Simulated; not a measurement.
BaRu2: from a trial structure to a relaxed crystal

These are results of DFT PBE, scalar-relativistic, plane waves, PAW, not measurements. Cutoff 420 eV, Γ-centred k mesh, Gaussian smearing, no spin polarisation in the final step.

BaRu2 was placed on the sites of a reported ThCu2 cell (P6/mmm, No. 191), with Ba in place of Th, Ru in place of Cu, at a guessed volume.

```
Ba Ru
1.0
     4.48606    0.00000    0.00000
    -2.24303    3.88504    0.00000
     0.00000    0.00000    3.54163
Ba Ru
1 2
Direct
  0.00000 0.00000 0.00000
  0.33333 0.66667 0.50000
  0.66667 0.33333 0.50000
```

Cell and atoms relax at zero pressure; the relaxation can't lower the symmetry of the start. After a coarse first stage the cell is made exact in the group found at 0.06 Å.

The zero of energy is the elements' standard structures at the same level; no fitted shifts are applied.

Describe the relaxed structure.

Conventional cell: a = 4.129 Å, c = 5.288 Å. Ba has 12 Ru at 3.56 Å; Ru is coordinated by 3 Ru at 2.38 Å.

Space group P6/mmm (No. 191). a = 4.129 Å, b = 4.129 Å, c = 5.288 Å, α = 90.00°, β = 90.00°, γ = 120.00°
```json
{"atom": "Ba", "site": "1a", "symmetry": "6/mmm", "x": "0.0000", "y": "0.0000", "z": "0.0000"}
{"atom": "Ru", "site": "2d", "symmetry": "-6m2", "x": "0.3333", "y": "0.6667", "z": "0.5000"}
```

What are its volume, energy, density and gap?

The volume per atom is 26.03 Å³, the density is 7.22 g/cm³ and the energy over the elements is 0.41 eV/atom. The gap on the 12×12×10 mesh is 0 eV (a metal).

The final run used a 12×12×10 mesh on its 3-atom cell and 0.10 eV smearing. The k mesh leaves about 4 meV/atom of noise in metals. A structure relaxed within its symmetry needn't be a true minimum. The steps took about 100 core-seconds in all.

Cost: 3 runs of about 1.7 core-minutes in all, on Arm Neoverse V1 (shared hosts).